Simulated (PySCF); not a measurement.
Compound: C₃H₃O₂ (charge -1).
Geometry (PBE0-D3(BJ)/def2-TZVP, Å), atoms numbered from 1 in this order:
```
atom  x, y, z in Å
O1    -2.367   -0.491   -0.221
C2    -1.298    0.074    0.054
C3     0.008   -0.399   -0.171
C4     1.176    0.310    0.174
O5     1.303    1.420    0.709
H6    -1.329    1.076    0.537
H7     0.129   -1.373   -0.641
H8     2.115   -0.248   -0.093
```

Level of theory: PBE0-D3(BJ)/def2-TZVP geometry optimisation, gas phase (PySCF).

Take the most abundant isotopes and a rigid rotor. The values belong to one conformer with, in the numbering `[O:1]=[CH:2]/[CH:3]=[CH:4]\[O-:5]`, O1–C2–C3–C4 180°.

What are A, B and C (MHz)?

Ia = 22.93, Ib = 181.50, Ic = 204.44 u·Å²; 505379 MHz·u·Å²/I gives A = 22037, B = 2784, C = 2472 MHz.

Classify the top.

A near-prolate asymmetric top; Ray's κ = -0.968.

What does the inertial defect say?

Planar: Δ = Ic − Ia − Ib = 0.00 u·Å². For a rigid frame Δ = −2 Σ m c², so it vanishes when all atoms lie in the ab plane; here none is more than 0.01 Å from it.

List the rotational levels J(Ka,Kc) to J = 3 (cm⁻¹).

Above 0(0,0):
J = 1: 1(0,1) 0.1753, 1(1,1) 0.8175, 1(1,0) 0.8279
J = 2: 2(0,2) 0.5259, 2(1,2) 1.1578, 2(1,1) 1.1890, 2(2,1) 3.1156, 2(2,0) 3.1157
J = 3: 3(0,3) 1.0514, 3(1,3) 1.6681, 3(1,2) 1.7306, 3(2,2) 3.6416, 3(2,1) 3.6422, 3(3,1) 6.8787, 3(3,0) 6.8787
Those of J = 1 are B + C, A + C and A + B.

Predict some low-J microwave lines.

The dipole components (about the centre of mass, as the species is charged) are |μa| = 0.72 D, |μb| = 1.10 D, |μc| = 0.00 D; the mirror of this Cs structure is the ab plane, so μc vanishes by symmetry and there are no c-type lines. Intensities carry the squares of the components, which stand as 0.42 : 1.00 (a : b). Some lines, for components of 0.1 D or more:

```
type  branch         J(Ka,Kc)     MHz  lower level (cm⁻¹)
   a       Q  1(1,0) ← 1(1,1)     312               0.818
   a       Q  2(1,1) ← 2(1,2)     937               1.158
   a       R  1(0,1) ← 0(0,0)    5256               0.000
   a       R  4(2,3) ← 3(2,2)   21023               3.642
   b       R  1(1,1) ← 0(0,0)   24509               0.000
   b       R  3(1,3) ← 2(0,2)   34242               0.526
   b       R  4(1,4) ← 3(0,3)   38882               1.051
   b       Q  2(2,1) ← 2(1,2)   58694               1.158
   b       Q  3(2,2) ← 3(1,3)   59165               1.668
   b       Q  4(2,3) ← 4(1,4)   59794               2.348
   b       R  2(2,1) ← 1(1,0)   68582               0.828
   b       R  3(2,2) ← 2(1,1)   73526               1.189
   b       R  3(2,1) ← 2(1,2)   74482               1.158
   b       R  4(2,3) ← 3(1,2)   78314               1.731
   b       Q  4(3,1) ← 4(2,2)   96999               4.345
   b       Q  3(3,0) ← 3(2,1)   97026               3.642
   b       Q  3(3,1) ← 3(2,2)   97045               3.642
   b       R  3(3,0) ← 2(2,1)  112814               3.116
   b       R  4(3,2) ← 3(2,1)  118059               3.642
   b       R  4(3,1) ← 3(2,2)  118078               3.642
```

Estimate the classical rotational partition function at 10 K, 25 K and 200 K.

Point group Cs, symmetry number σ = 1; q = (√π/σ)·√((kT/h)³/(ABC)), k/h = 20836.6 MHz/K: 433 at 10 K, 1710 at 25 K, 38700 at 200 K.

Not checked by PBE0-D3(BJ)/def2-TZVP frequencies. The structure is a single PBE0-D3(BJ)/def2-TZVP conformer in the gas phase; no vibrational or solvent corrections. Zero-point vibration and centrifugal distortion are left out.

The PBE0-D3(BJ)/def2-TZVP geometry optimisation behind this (8 atoms in its input) took 30 s (wall time) on one thread of Arm Neoverse V1, with a peak memory of 0.68 GiB. The host was shared with other jobs.
